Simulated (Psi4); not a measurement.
# O2 (oxygen) at U-wB97M-V/6-31G(d) (spherical functions, sweep point 3)

Aim: the vertical electron affinity of O2 (oxygen) at U-wB97M-V/6-31G* (spherical functions, sweep point 3), from 2 runs. 

Program for the calculation: Psi4 1.11.

4 further runs of the same task are left out: 4 set aside as unsound or not needed.

## 1. The molecule

O2: 2 atoms, total charge 0, spin state triplet. SMILES: `O=O`. Geometry: relaxed at GFN2-xTB.

Bond lengths: O1–O2 1.210 Å.

## 2. A single-point energy at U-wB97M-V/6-31G(d) (spherical functions, sweep point 3)

Input file calc.in:

```
memory 1.6 GB

molecule m {
  0 3
  O      0.516930    -0.167240     0.266250
  O     -0.516930     0.167240    -0.266250
  symmetry c1
}

set basis 6-31G*
set reference uks
set puream true
set scf_type pk
set dft_radial_points 35
set dft_spherical_points 110
set maxiter 150

e, wfn = energy("wb97m-v", return_wfn=True)
print_variables()
```

Started as:

```bash
$ psi4 -i calc.in -o calc.out -n 1
```

calc.out (excerpt; [...] marks lines left out):

```text
[...]
  Running in c1 symmetry.
[...]
  Nuclear repulsion =   27.987630519836703
[...]
  Multiplicity = 3
[...]
  Nalpha       = 9
  Nbeta        = 7
[...]
    Number of basis functions: 28
[...]
   @UKS iter   1:  -150.25844931010974   -5.34261e-01   7.43873e-03 DIIS/ADIIS
[...]
   @UKS iter   7:  -150.27866310908468   -8.38128e-10   7.48504e-08 DIIS
[...]
   @S^2 Observed:                2.006229050E+00
[...]
    Orbital Energies [Eh]
    ---------------------
    Alpha Occupied:
       1A    -19.508297     2A    -19.508259     3A     -1.430269
       4A     -0.956149     5A     -0.667529     6A     -0.667529
       7A     -0.654990     8A     -0.405943     9A     -0.405943
    Alpha Virtual:
      10A      0.315561    11A      0.858313    12A      0.895979
      13A      0.895979    14A      0.966241    15A      0.997929
      16A      1.014328    17A      1.014328    18A      1.529641
      19A      1.595066    20A      1.595066    21A      1.625726
      22A      1.626069    23A      2.010239    24A      2.010637
      25A      2.561709    26A      2.652023    27A      2.652023
[...]
  @UKS Final Energy:  -150.27866310908468
   => Energetics <=
    Nuclear Repulsion Energy =             27.9876305198367028
    One-Electron Energy =                -261.5936521118532596
    Two-Electron Energy =                  95.6858763769445630
    DFT Exchange-Correlation Energy =     -12.4262768083085309
    Empirical Dispersion Energy =           0.0000000000000000
    VV10 Nonlocal Energy =                  0.0677589142958517
    Total Energy =                       -150.2786631090846754
[...]
 Multipole Moments:
 ------------------------------------------------------------------------------------
     Multipole            Electronic (a.u.)      Nuclear  (a.u.)        Total (a.u.)
 ------------------------------------------------------------------------------------
 L = 1.  Multiply by 2.5417464519 to convert [e a0] to [Debye]
 Dipole X            :          0.0000000            0.0000000            0.0000000
 Dipole Y            :         -0.0000000            0.0000000           -0.0000000
 Dipole Z            :          0.0000000            0.0000000            0.0000000
 Magnitude           :                                                    0.0000000
[...]
```

Wall time 4.5 s (1 thread of Intel Xeon Platinum 8488C (Sapphire Rapids), shared host); peak memory 0.2 GiB.

## 3. The doublet anion at the same level

Input file calc.dat:

```
memory 1600 mb

molecule system {
  -1 2
  O      0.516930    -0.167240     0.266250
  O     -0.516930     0.167240    -0.266250
  symmetry c1
}

set basis 6-31G*
set reference uks
set puream true
set scf_type pk
set dft_radial_points 35
set dft_spherical_points 110
set maxiter 150

energy('wb97m-v')
print_variables()
```

Started as:

```bash
$ psi4 -i calc.dat -o calc.out -n 1
```

calc.out (excerpt; [...] marks lines left out):

```text
[...]
  Running in c1 symmetry.
[...]
  Nuclear repulsion =   27.987630519836703
[...]
  Multiplicity = 2
[...]
  Nalpha       = 9
  Nbeta        = 8
[...]
    Number of basis functions: 28
[...]
   @UKS iter   1:  -150.15374124139561   -4.29553e-01   1.56155e-02 DIIS/ADIIS
[...]
   @UKS iter   7:  -150.23322546574306   -5.26649e-09   2.49186e-07 DIIS
[...]
   @S^2 Observed:                7.521473855E-01
[...]
    Orbital Energies [Eh]
    ---------------------
    Alpha Occupied:
       1A    -19.011535     2A    -19.011504     3A     -0.959015
       4A     -0.499341     5A     -0.225462     6A     -0.208071
       7A     -0.192209     8A      0.040963     9A      0.075761
    Alpha Virtual:
      10A      0.743130    11A      1.239448    12A      1.286742
      13A      1.313598    14A      1.340468    15A      1.389846
      16A      1.405978    17A      1.414579    18A      1.921710
      19A      2.019104    20A      2.047297    21A      2.063154
      22A      2.063664    23A      2.449091    24A      2.449766
      25A      3.007281    26A      3.068030    27A      3.096730
[...]
  @UKS Final Energy:  -150.23322546574306
   => Energetics <=
    Nuclear Repulsion Energy =             27.9876305198367028
    One-Electron Energy =                -268.7130853959313299
    Two-Electron Energy =                 103.1018675626685450
    DFT Exchange-Correlation Energy =     -12.6807138809311333
    Empirical Dispersion Energy =           0.0000000000000000
    VV10 Nonlocal Energy =                  0.0710757286141377
    Total Energy =                       -150.2332254657430610
[...]
 Multipole Moments:
 ------------------------------------------------------------------------------------
     Multipole            Electronic (a.u.)      Nuclear  (a.u.)        Total (a.u.)
 ------------------------------------------------------------------------------------
 L = 1.  Multiply by 2.5417464519 to convert [e a0] to [Debye]
 Dipole X            :          0.0000000            0.0000000            0.0000000
 Dipole Y            :         -0.0000000            0.0000000           -0.0000000
 Dipole Z            :         -0.0000000            0.0000000           -0.0000000
 Magnitude           :                                                    0.0000000
[...]
```

It took 4.5 s on 1 thread of Intel Xeon Platinum 8488C (Sapphire Rapids), shared host; peak memory 0.21 GiB.

## 4. Results

Level: U-wB97M-V/6-31G* (spherical functions, sweep point 3).

| quantity | value |
| --- | --- |
| triplet O2: total energy | -150.27866 Eh |
| triplet O2: dipole moment | 0.00 D |
| triplet O2: HOMO energy (highest over α and β) | -11.05 eV |
| triplet O2: LUMO energy (lowest over α and β) | -0.09 eV |
| triplet O2: ⟨S²⟩ | 2.006 |
| doublet anion: total energy | -150.23323 Eh |
| doublet anion: HOMO energy (highest over α and β) | 2.57 eV |
| doublet anion: LUMO energy (lowest over α and β) | 11.19 eV |
| doublet anion: ⟨S²⟩ | 0.752 |
| vertical electron affinity (to the doublet anion) | -1.236 eV |

What this shows: The anion lies 1.24 eV (119 kJ/mol) above the neutral: the electron isn't bound at this level, and such a value depends on the basis. Without diffuse functions anions come out too high. The HOMO (doublet anion) lies at positive energy, 2.57 eV; only total energies tell whether the electron is bound.
